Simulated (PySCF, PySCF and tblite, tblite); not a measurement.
# C5H10O: conformers and averaged spectra, part 2 of 4

PySCF and tblite. Atoms count from 0.

## Step 8: Shieldings, conformer 1: WP04/pcSseg-1 in chloroform

Job settings and geometry (Å):

```
{"job": {"xc": "WP04", "basis": "pcSseg-1", "solvent": "chloroform", "kind": "nmr", "pop": true}, "charge": 0, "multiplicity": 1}
C     -2.472470     0.210833    -0.318383
C     -1.234804    -0.142519     0.489407
C      0.059274     0.239890    -0.204831
C      1.305556    -0.118944     0.576871
C      2.621000     0.337457    -0.007606
O      1.249979    -0.728332     1.618099
H     -2.530594     1.293711    -0.515979
H     -2.477656    -0.301190    -1.294394
H     -3.392446    -0.078102     0.211247
H     -1.267468     0.348061     1.476109
H     -1.211594    -1.222488     0.707381
H      0.137689    -0.249358    -1.194282
H      0.092877     1.322543    -0.428554
H      3.451060    -0.140468     0.527651
H      2.707610     1.431719     0.100583
H      2.682743     0.115916    -1.084257
```

The program printed:

```text
coarse grid: 12720 points
cycle   1  E = -278.0557760479  dE =  4.739e-01  |g| = 1.141e+00  |ddm| = 3.457e+00
cycle   2  E = -277.3511029259  dE =  7.047e-01  |g| = 2.148e+00  |ddm| = 3.073e+00
cycle   3  E = -278.2797127481  dE = -9.286e-01  |g| = 3.711e-01  |ddm| = 2.565e+00
cycle   4  E = -278.3098287775  dE = -3.012e-02  |g| = 8.908e-02  |ddm| = 3.175e-01
cycle   5  E = -278.3116742254  dE = -1.845e-03  |g| = 2.026e-02  |ddm| = 7.022e-02
cycle   6  E = -278.3117639422  dE = -8.972e-05  |g| = 6.338e-03  |ddm| = 2.122e-02
cycle   7  E = -278.3117728481  dE = -8.906e-06  |g| = 1.046e-03  |ddm| = 6.279e-03
final grid: 120968 points
cycle   8  E = -278.3816058926  dE = -5.137e-05  |g| = 1.103e-02  |ddm| = 3.357e-02
cycle   9  E = -278.3815460193  dE =  5.987e-05  |g| = 2.069e-02  |ddm| = 2.107e-02
cycle  10  E = -278.3816302702  dE = -8.425e-05  |g| = 3.468e-03  |ddm| = 1.522e-02
cycle  11  E = -278.3816326605  dE = -2.390e-06  |g| = 2.027e-04  |ddm| = 2.318e-03
cycle  12  E = -278.3816326669  dE = -6.385e-09  |g| = 1.267e-04  |ddm| = 3.207e-04
cycle  13  E = -278.3816326708  dE = -3.921e-09  |g| = 1.863e-05  |ddm| = 1.167e-04
cycle  14  E = -278.3816326709  dE = -7.583e-11  |g| = 4.838e-06  |ddm| = 1.930e-05
converged SCF energy = -278.3816326709

GIAO shielding tensors (ppm)
atom      isotropic    diamagn.    paramagn.     s11        s22        s33       span
  0 C      156.393     246.222     -89.830    147.193    149.780    172.205     25.013
  1 C      151.043     248.595     -97.552    144.734    150.741    157.654     12.921
  2 C      125.657     257.484    -131.827    101.431    110.903    164.637     63.206
  3 C      -45.960     251.933    -297.893   -126.632    -98.173     86.925    213.557
  4 C      140.476     251.440    -110.963    121.379    123.001    177.050     55.671
  5 O     -287.838     405.997    -693.835   -818.059   -390.051    344.598   1162.657
  6 H       30.739      29.727       1.012     26.993     28.989     36.236      9.242
  7 H       30.749      30.045       0.704     27.081     28.928     36.239      9.159
  8 H       30.399      27.082       3.317     26.194     28.047     36.957     10.763
  9 H       30.313      32.476      -2.163     26.007     29.845     35.088      9.081
 10 H       30.134      32.887      -2.753     25.607     29.809     34.986      9.378
 11 H       29.345      34.803      -5.458     25.808     29.506     32.722      6.914
 12 H       29.224      34.690      -5.466     25.655     29.221     32.795      7.141
 13 H       29.692      27.379       2.313     26.535     28.231     34.310      7.776
 14 H       29.270      28.864       0.405     26.517     28.565     32.727      6.209
 15 H       29.167      30.017      -0.849     26.073     29.482     31.947      5.874
```

Wall time 15 s (1 thread of Arm Neoverse V2, shared host); peak memory 0.93 GiB.

This run: HOMO -8.40 eV, LUMO -2.61 eV; dipole 3.59 D.

## Step 9: Single-point energy, conformer 1: B3LYP/def2-TZVP in chloroform

The job, as its differences from that of step 8:

```diff
@@ -1,2 +1,2 @@
-{"job": {"xc": "WP04", "basis": "pcSseg-1", "solvent": "chloroform", "kind": "nmr", "pop": true}, "charge": 0, "multiplicity": 1}
+{"job": {"xc": "B3LYP", "basis": "def2-TZVP", "solvent": "chloroform", "kind": "sp"}, "charge": 0, "multiplicity": 1}
 C     -2.472470     0.210833    -0.318383
```

The program printed:

```text
coarse grid: 12720 points
cycle   1  E = -271.7493352670  dE =  5.049e-01  |g| = 8.873e-01  |ddm| = 2.787e+00
cycle   2  E = -271.3337457181  dE =  4.156e-01  |g| = 1.715e+00  |ddm| = 5.484e+00
cycle   3  E = -271.8952926197  dE = -5.615e-01  |g| = 2.223e-01  |ddm| = 4.789e+00
cycle   4  E = -271.9059843244  dE = -1.069e-02  |g| = 6.063e-02  |ddm| = 1.805e-01
cycle   5  E = -271.9068091384  dE = -8.248e-04  |g| = 1.115e-02  |ddm| = 4.608e-02
cycle   6  E = -271.9068352039  dE = -2.607e-05  |g| = 3.978e-03  |ddm| = 1.156e-02
cycle   7  E = -271.9068387158  dE = -3.512e-06  |g| = 6.580e-04  |ddm| = 6.234e-03
final grid: 120968 points
cycle   8  E = -271.9001880193  dE = -6.847e-05  |g| = 6.949e-03  |ddm| = 6.444e-02
cycle   9  E = -271.9001743387  dE =  1.368e-05  |g| = 1.076e-02  |ddm| = 1.139e-02
cycle  10  E = -271.9001980860  dE = -2.375e-05  |g| = 2.248e-03  |ddm| = 9.292e-03
cycle  11  E = -271.9001989814  dE = -8.953e-07  |g| = 2.302e-04  |ddm| = 2.633e-03
cycle  12  E = -271.9001989917  dE = -1.033e-08  |g| = 9.299e-05  |ddm| = 2.269e-04
cycle  13  E = -271.9001989937  dE = -2.027e-09  |g| = 2.011e-05  |ddm| = 1.214e-04
cycle  14  E = -271.9001989938  dE = -9.959e-11  |g| = 2.536e-06  |ddm| = 1.763e-05
converged SCF energy = -271.9001989938
```

Run time: 15 s. Hardware: 1 thread of Arm Neoverse V2, shared host; peak memory 0.95 GiB.

Key values: HOMO -7.00 eV, LUMO -0.55 eV; dipole 3.49 D.

## Step 10: Shieldings, conformer 2: WP04/pcSseg-1 in chloroform

Job settings and geometry (Å):

```
{"job": {"xc": "WP04", "basis": "pcSseg-1", "solvent": "chloroform", "kind": "nmr", "pop": false}, "charge": 0, "multiplicity": 1}
C     -2.059710     0.147992     0.554801
C     -1.316719    -0.184302    -0.730280
C      0.131833    -0.585775    -0.504553
C      1.033423     0.553119    -0.069962
C      2.413167     0.170839     0.406773
O      0.670869     1.704910    -0.104960
H     -3.106018     0.420867     0.351345
H     -2.069674    -0.710610     1.246233
H     -1.589013     0.997566     1.070626
H     -1.833241    -1.000461    -1.261296
H     -1.332813     0.690031    -1.400369
H      0.217593    -1.406038     0.231190
H      0.577980    -0.990406    -1.432260
H      2.871780    -0.589509    -0.243591
H      2.333469    -0.272323     1.413462
H      3.049475     1.063047     0.461432
```

The program printed:

```text
coarse grid: 12720 points
cycle   1  E = -278.0536250100  dE =  4.749e-01  |g| = 1.141e+00  |ddm| = 3.445e+00
cycle   2  E = -277.3365090091  dE =  7.171e-01  |g| = 2.157e+00  |ddm| = 3.064e+00
cycle   3  E = -278.2773915236  dE = -9.409e-01  |g| = 3.744e-01  |ddm| = 2.575e+00
cycle   4  E = -278.3077137041  dE = -3.032e-02  |g| = 9.346e-02  |ddm| = 3.188e-01
cycle   5  E = -278.3097675787  dE = -2.054e-03  |g| = 1.868e-02  |ddm| = 7.510e-02
cycle   6  E = -278.3098411591  dE = -7.358e-05  |g| = 6.669e-03  |ddm| = 1.950e-02
cycle   7  E = -278.3098512231  dE = -1.006e-05  |g| = 1.203e-03  |ddm| = 6.380e-03
cycle   8  E = -278.3098514960  dE = -2.729e-07  |g| = 3.787e-04  |ddm| = 1.154e-03
final grid: 120968 points
cycle   9  E = -278.3805687587  dE = -5.190e-05  |g| = 1.059e-02  |ddm| = 3.503e-02
cycle  10  E = -278.3805131286  dE =  5.563e-05  |g| = 1.991e-02  |ddm| = 2.024e-02
cycle  11  E = -278.3805914793  dE = -7.835e-05  |g| = 3.333e-03  |ddm| = 1.430e-02
cycle  12  E = -278.3805936959  dE = -2.217e-06  |g| = 1.869e-04  |ddm| = 2.267e-03
cycle  13  E = -278.3805937015  dE = -5.598e-09  |g| = 1.108e-04  |ddm| = 2.726e-04
cycle  14  E = -278.3805937044  dE = -2.941e-09  |g| = 2.098e-05  |ddm| = 1.017e-04
cycle  15  E = -278.3805937045  dE = -1.007e-10  |g| = 4.728e-06  |ddm| = 1.895e-05
converged SCF energy = -278.3805937045

GIAO shielding tensors (ppm)
atom      isotropic    diamagn.    paramagn.     s11        s22        s33       span
  0 C      156.627     248.585     -91.958    142.970    154.780    172.130     29.159
  1 C      151.547     248.448     -96.902    143.348    151.543    159.748     16.400
  2 C      127.061     256.849    -129.788    103.956    119.958    157.269     53.314
  3 C      -45.919     252.866    -298.785   -126.463    -98.482     87.189    213.652
  4 C      140.047     251.696    -111.649    119.987    123.623    176.532     56.545
  5 O     -285.697     407.117    -692.815   -814.343   -392.106    349.357   1163.700
  6 H       30.616      27.961       2.654     26.745     27.858     37.244     10.499
  7 H       31.034      30.954       0.081     27.258     29.266     36.579      9.321
  8 H       30.507      32.460      -1.953     26.215     30.524     34.781      8.566
  9 H       30.440      30.163       0.276     25.642     29.209     36.468     10.826
 10 H       29.797      32.041      -2.244     26.697     28.064     34.630      7.933
 11 H       29.233      34.591      -5.358     25.982     29.162     32.556      6.574
 12 H       29.208      32.281      -3.073     25.245     28.879     33.500      8.254
 13 H       29.161      29.212      -0.051     26.087     29.324     32.073      5.986
 14 H       29.343      29.973      -0.629     26.769     28.531     32.729      5.960
 15 H       29.671      28.027       1.643     26.477     28.248     34.287      7.810
```

Wall time 14 s (1 thread of Arm Neoverse V2, shared host); peak memory 0.98 GiB.

In short: HOMO -8.38 eV, LUMO -2.62 eV; dipole 3.56 D.

## Step 11: Single-point energy, conformer 2: B3LYP/def2-TZVP in chloroform

The job, as its differences from that of step 10:

```diff
@@ -1,2 +1,2 @@
-{"job": {"xc": "WP04", "basis": "pcSseg-1", "solvent": "chloroform", "kind": "nmr", "pop": false}, "charge": 0, "multiplicity": 1}
+{"job": {"xc": "B3LYP", "basis": "def2-TZVP", "solvent": "chloroform", "kind": "sp"}, "charge": 0, "multiplicity": 1}
 C     -2.059710     0.147992     0.554801
```

The program printed:

```text
coarse grid: 12720 points
cycle   1  E = -271.7480460385  dE =  5.062e-01  |g| = 8.877e-01  |ddm| = 2.802e+00
cycle   2  E = -271.3257324438  dE =  4.223e-01  |g| = 1.722e+00  |ddm| = 5.109e+00
cycle   3  E = -271.8941456976  dE = -5.684e-01  |g| = 2.247e-01  |ddm| = 4.509e+00
cycle   4  E = -271.9049603760  dE = -1.081e-02  |g| = 6.289e-02  |ddm| = 1.831e-01
cycle   5  E = -271.9058516324  dE = -8.913e-04  |g| = 1.102e-02  |ddm| = 4.769e-02
cycle   6  E = -271.9058768092  dE = -2.518e-05  |g| = 4.023e-03  |ddm| = 1.043e-02
cycle   7  E = -271.9058803998  dE = -3.591e-06  |g| = 7.648e-04  |ddm| = 4.800e-03
final grid: 120968 points
cycle   8  E = -271.8993448085  dE = -6.824e-05  |g| = 7.066e-03  |ddm| = 6.830e-02
cycle   9  E = -271.8993292683  dE =  1.554e-05  |g| = 1.131e-02  |ddm| = 1.220e-02
cycle  10  E = -271.8993551560  dE = -2.589e-05  |g| = 2.246e-03  |ddm| = 9.038e-03
cycle  11  E = -271.8993560549  dE = -8.989e-07  |g| = 2.387e-04  |ddm| = 2.419e-03
cycle  12  E = -271.8993560668  dE = -1.183e-08  |g| = 8.155e-05  |ddm| = 2.640e-04
cycle  13  E = -271.8993560683  dE = -1.483e-09  |g| = 2.413e-05  |ddm| = 8.249e-05
cycle  14  E = -271.8993560684  dE = -1.399e-10  |g| = 2.774e-06  |ddm| = 2.070e-05
converged SCF energy = -271.8993560684
```

It took 16 s on 1 thread of Arm Neoverse V2, shared host; peak memory 0.96 GiB.

This run: HOMO -6.98 eV, LUMO -0.57 eV; dipole 3.50 D.

## Step 12: Shieldings, conformer 3: WP04/pcSseg-1 in chloroform

Job settings and geometry (Å):

```
{"job": {"xc": "WP04", "basis": "pcSseg-1", "solvent": "chloroform", "kind": "nmr", "pop": false}, "charge": 0, "multiplicity": 1}
C     -2.264054     0.451794     0.782673
C     -0.813456     0.717654     0.416077
C     -0.151558    -0.465708    -0.294138
C      1.275304    -0.128790    -0.679601
C      2.361729    -0.586532     0.261269
O      1.515342     0.505645    -1.678577
H     -2.355574    -0.410457     1.462289
H     -2.716202     1.321258     1.283456
H     -2.865968     0.231714    -0.113434
H     -0.743135     1.597338    -0.244166
H     -0.239537     0.969971     1.324939
H     -0.185191    -1.358719     0.351536
H     -0.701957    -0.688405    -1.221681
H      2.127508    -0.297013     1.297655
H      3.328115    -0.163526    -0.041026
H      2.421033    -1.687279     0.244779
```

The program printed:

```text
coarse grid: 12720 points
cycle   1  E = -278.0585944632  dE =  4.635e-01  |g| = 1.136e+00  |ddm| = 3.439e+00
cycle   2  E = -277.3749068413  dE =  6.837e-01  |g| = 2.129e+00  |ddm| = 2.880e+00
cycle   3  E = -278.2775922828  dE = -9.027e-01  |g| = 3.753e-01  |ddm| = 2.384e+00
cycle   4  E = -278.3085257676  dE = -3.093e-02  |g| = 9.050e-02  |ddm| = 3.196e-01
cycle   5  E = -278.3103981797  dE = -1.872e-03  |g| = 2.331e-02  |ddm| = 7.224e-02
cycle   6  E = -278.3105215022  dE = -1.233e-04  |g| = 6.386e-03  |ddm| = 2.309e-02
cycle   7  E = -278.3105303950  dE = -8.893e-06  |g| = 1.186e-03  |ddm| = 5.610e-03
final grid: 120968 points
cycle   8  E = -278.3803677421  dE = -4.385e-05  |g| = 1.103e-02  |ddm| = 2.629e-02
cycle   9  E = -278.3803034399  dE =  6.430e-05  |g| = 2.116e-02  |ddm| = 2.081e-02
cycle  10  E = -278.3803924715  dE = -8.903e-05  |g| = 3.397e-03  |ddm| = 1.502e-02
cycle  11  E = -278.3803947374  dE = -2.266e-06  |g| = 2.129e-04  |ddm| = 2.183e-03
cycle  12  E = -278.3803947440  dE = -6.526e-09  |g| = 1.405e-04  |ddm| = 3.217e-04
cycle  13  E = -278.3803947488  dE = -4.836e-09  |g| = 1.812e-05  |ddm| = 1.167e-04
cycle  14  E = -278.3803947489  dE = -6.742e-11  |g| = 6.187e-06  |ddm| = 1.839e-05
converged SCF energy = -278.3803947489

GIAO shielding tensors (ppm)
atom      isotropic    diamagn.    paramagn.     s11        s22        s33       span
  0 C      154.374     246.226     -91.852    144.604    146.714    171.803     27.198
  1 C      145.381     250.286    -104.904    133.916    146.252    155.976     22.060
  2 C      124.824     255.392    -130.568    101.298    120.239    152.935     51.637
  3 C      -48.144     252.051    -300.195   -127.523   -105.236     88.327    215.849
  4 C      139.843     252.599    -112.756    118.954    125.480    175.094     56.141
  5 O     -291.810     404.636    -696.446   -808.600   -390.873    324.041   1132.641
  6 H       30.629      29.834       0.795     26.859     29.089     35.940      9.081
  7 H       30.315      27.441       2.874     26.496     27.633     36.818     10.322
  8 H       30.568      29.499       1.069     26.846     28.896     35.962      9.116
  9 H       30.225      32.957      -2.731     25.913     29.954     34.808      8.895
 10 H       30.145      33.285      -3.140     25.968     30.142     34.326      8.358
 11 H       29.266      34.804      -5.538     26.500     29.111     32.186      5.686
 12 H       29.742      33.696      -3.954     27.115     29.105     33.006      5.891
 13 H       29.006      31.488      -2.482     26.032     29.850     31.137      5.105
 14 H       29.796      27.919       1.877     26.790     28.133     34.465      7.675
 15 H       29.259      28.825       0.433     26.358     28.626     32.791      6.433
```

Wall time 14 s (1 thread of Arm Neoverse V2, shared host); peak memory 0.98 GiB.

Key values: HOMO -8.36 eV, LUMO -2.68 eV; dipole 3.69 D.

## Step 13: Single-point energy, conformer 3: B3LYP/def2-TZVP in chloroform

The job, as its differences from that of step 12:

```diff
@@ -1,2 +1,2 @@
-{"job": {"xc": "WP04", "basis": "pcSseg-1", "solvent": "chloroform", "kind": "nmr", "pop": false}, "charge": 0, "multiplicity": 1}
+{"job": {"xc": "B3LYP", "basis": "def2-TZVP", "solvent": "chloroform", "kind": "sp"}, "charge": 0, "multiplicity": 1}
 C     -2.264054     0.451794     0.782673
```

The program printed:

```text
coarse grid: 12720 points
cycle   1  E = -271.7514595059  dE =  4.944e-01  |g| = 8.826e-01  |ddm| = 2.789e+00
cycle   2  E = -271.3432486490  dE =  4.082e-01  |g| = 1.706e+00  |ddm| = 5.427e+00
cycle   3  E = -271.8942996701  dE = -5.511e-01  |g| = 2.251e-01  |ddm| = 4.731e+00
cycle   4  E = -271.9053121732  dE = -1.101e-02  |g| = 6.191e-02  |ddm| = 1.871e-01
cycle   5  E = -271.9061686664  dE = -8.565e-04  |g| = 1.276e-02  |ddm| = 4.710e-02
cycle   6  E = -271.9062041540  dE = -3.549e-05  |g| = 4.102e-03  |ddm| = 1.266e-02
cycle   7  E = -271.9062078601  dE = -3.706e-06  |g| = 6.842e-04  |ddm| = 6.181e-03
final grid: 120968 points
cycle   8  E = -271.8989411037  dE = -6.061e-05  |g| = 6.832e-03  |ddm| = 6.284e-02
cycle   9  E = -271.8989268695  dE =  1.423e-05  |g| = 1.075e-02  |ddm| = 1.096e-02
cycle  10  E = -271.8989509787  dE = -2.411e-05  |g| = 2.243e-03  |ddm| = 8.596e-03
cycle  11  E = -271.8989518625  dE = -8.839e-07  |g| = 2.125e-04  |ddm| = 2.648e-03
cycle  12  E = -271.8989518705  dE = -7.972e-09  |g| = 1.044e-04  |ddm| = 1.955e-04
cycle  13  E = -271.8989518731  dE = -2.583e-09  |g| = 1.858e-05  |ddm| = 1.175e-04
cycle  14  E = -271.8989518732  dE = -8.208e-11  |g| = 2.690e-06  |ddm| = 1.611e-05
converged SCF energy = -271.8989518732
```

Wall time 16 s (1 thread of Arm Neoverse V2, shared host); peak memory 0.96 GiB.

This run: HOMO -6.97 eV, LUMO -0.63 eV; dipole 3.62 D.

## Step 14: Shieldings, conformer 4: WP04/pcSseg-1 in chloroform

Job settings and geometry (Å):

```
{"job": {"xc": "WP04", "basis": "pcSseg-1", "solvent": "chloroform", "kind": "nmr", "pop": false}, "charge": 0, "multiplicity": 1}
C     -1.647213     0.662265     0.579419
C     -1.093533    -0.598127    -0.067060
C     -0.073214    -0.313660    -1.169344
C      1.166253     0.424708    -0.702355
C      1.942746    -0.190137     0.439229
O      1.518298     1.459125    -1.217740
H     -2.391326     0.423269     1.353971
H     -0.854018     1.261459     1.055605
H     -2.134627     1.309187    -0.167113
H     -0.642879    -1.250207     0.701138
H     -1.919476    -1.184786    -0.501872
H      0.260128    -1.267488    -1.616690
H     -0.520354     0.290610    -1.973407
H      2.918879     0.303403     0.524024
H      2.071267    -1.275289     0.305295
H      1.391469    -0.045387     1.382697
```

The program printed:

```text
coarse grid: 12720 points
cycle   1  E = -278.0564202950  dE =  4.612e-01  |g| = 1.134e+00  |ddm| = 3.434e+00
cycle   2  E = -277.3880171743  dE =  6.684e-01  |g| = 2.110e+00  |ddm| = 2.975e+00
cycle   3  E = -278.2748927767  dE = -8.869e-01  |g| = 3.779e-01  |ddm| = 2.474e+00
cycle   4  E = -278.3059983416  dE = -3.111e-02  |g| = 9.253e-02  |ddm| = 3.206e-01
cycle   5  E = -278.3079921245  dE = -1.994e-03  |g| = 2.046e-02  |ddm| = 7.478e-02
cycle   6  E = -278.3080837485  dE = -9.162e-05  |g| = 6.579e-03  |ddm| = 2.059e-02
cycle   7  E = -278.3080933662  dE = -9.618e-06  |g| = 1.254e-03  |ddm| = 6.100e-03
final grid: 120968 points
cycle   8  E = -278.3788232936  dE = -5.797e-05  |g| = 1.195e-02  |ddm| = 3.562e-02
cycle   9  E = -278.3787441502  dE =  7.914e-05  |g| = 2.335e-02  |ddm| = 2.281e-02
cycle  10  E = -278.3788521826  dE = -1.080e-04  |g| = 3.534e-03  |ddm| = 1.641e-02
cycle  11  E = -278.3788546645  dE = -2.482e-06  |g| = 2.358e-04  |ddm| = 2.339e-03
cycle  12  E = -278.3788546752  dE = -1.078e-08  |g| = 1.135e-04  |ddm| = 3.180e-04
cycle  13  E = -278.3788546782  dE = -2.963e-09  |g| = 2.932e-05  |ddm| = 1.066e-04
cycle  14  E = -278.3788546784  dE = -2.051e-10  |g| = 5.179e-06  |ddm| = 2.397e-05
converged SCF energy = -278.3788546784

GIAO shielding tensors (ppm)
atom      isotropic    diamagn.    paramagn.     s11        s22        s33       span
  0 C      156.490     249.416     -92.925    146.232    152.078    171.161     24.928
  1 C      147.623     250.280    -102.657    142.342    144.225    156.301     13.959
  2 C      122.675     253.629    -130.954    103.130    115.913    148.983     45.853
  3 C      -48.358     252.115    -300.473   -126.269   -106.326     87.520    213.789
  4 C      142.382     253.170    -110.788    123.197    129.686    174.264     51.067
  5 O     -310.659     403.460    -714.119   -834.737   -399.138    301.898   1136.635
  6 H       30.499      28.952       1.547     26.526     27.856     37.116     10.590
  7 H       30.836      32.884      -2.049     26.853     30.531     35.123      8.270
  8 H       30.730      30.470       0.260     27.102     28.668     36.418      9.316
  9 H       29.816      33.637      -3.821     26.720     28.616     34.112      7.392
 10 H       30.017      30.196      -0.180     25.927     28.451     35.672      9.746
 11 H       29.073      31.047      -1.974     26.743     27.313     33.164      6.421
 12 H       29.616      32.314      -2.697     26.682     28.964     33.203      6.520
 13 H       29.749      28.476       1.273     26.678     28.200     34.370      7.693
 14 H       29.235      30.450      -1.215     25.949     29.326     32.430      6.481
 15 H       29.212      32.387      -3.175     25.872     30.155     31.609      5.737
```

Run time: 14 s. Hardware: 1 thread of Arm Neoverse V2, shared host; peak memory 0.95 GiB.

In short: HOMO -8.35 eV, LUMO -2.67 eV; dipole 3.84 D.

## Step 15: Single-point energy, conformer 4: B3LYP/def2-TZVP in chloroform

The job, as its differences from that of step 14:

```diff
@@ -1,2 +1,2 @@
-{"job": {"xc": "WP04", "basis": "pcSseg-1", "solvent": "chloroform", "kind": "nmr", "pop": false}, "charge": 0, "multiplicity": 1}
+{"job": {"xc": "B3LYP", "basis": "def2-TZVP", "solvent": "chloroform", "kind": "sp"}, "charge": 0, "multiplicity": 1}
 C     -1.647213     0.662265     0.579419
```

The program printed:

```text
coarse grid: 12720 points
cycle   1  E = -271.7494417277  dE =  4.937e-01  |g| = 8.819e-01  |ddm| = 2.799e+00
cycle   2  E = -271.3473358965  dE =  4.021e-01  |g| = 1.696e+00  |ddm| = 7.452e+00
cycle   3  E = -271.8920375935  dE = -5.447e-01  |g| = 2.276e-01  |ddm| = 6.600e+00
cycle   4  E = -271.9031908304  dE = -1.115e-02  |g| = 6.372e-02  |ddm| = 1.922e-01
cycle   5  E = -271.9041154997  dE = -9.247e-04  |g| = 1.148e-02  |ddm| = 4.987e-02
cycle   6  E = -271.9041431868  dE = -2.769e-05  |g| = 4.034e-03  |ddm| = 1.002e-02
cycle   7  E = -271.9041467597  dE = -3.573e-06  |g| = 7.960e-04  |ddm| = 6.780e-03
final grid: 120968 points
cycle   8  E = -271.8979432399  dE = -8.045e-05  |g| = 7.306e-03  |ddm| = 9.146e-02
cycle   9  E = -271.8979267134  dE =  1.653e-05  |g| = 1.157e-02  |ddm| = 1.268e-02
cycle  10  E = -271.8979544089  dE = -2.770e-05  |g| = 2.407e-03  |ddm| = 1.036e-02
cycle  11  E = -271.8979554235  dE = -1.015e-06  |g| = 2.982e-04  |ddm| = 3.465e-03
cycle  12  E = -271.8979554422  dE = -1.866e-08  |g| = 8.912e-05  |ddm| = 4.018e-04
cycle  13  E = -271.8979554439  dE = -1.705e-09  |g| = 2.966e-05  |ddm| = 1.018e-04
cycle  14  E = -271.8979554441  dE = -2.087e-10  |g| = 3.507e-06  |ddm| = 2.505e-05
converged SCF energy = -271.8979554441
```

Wall time 16 s (1 thread of Arm Neoverse V2, shared host); peak memory 0.96 GiB.

Key values: HOMO -6.95 eV, LUMO -0.64 eV; dipole 3.82 D.

(Continued in part 3 of 4.)
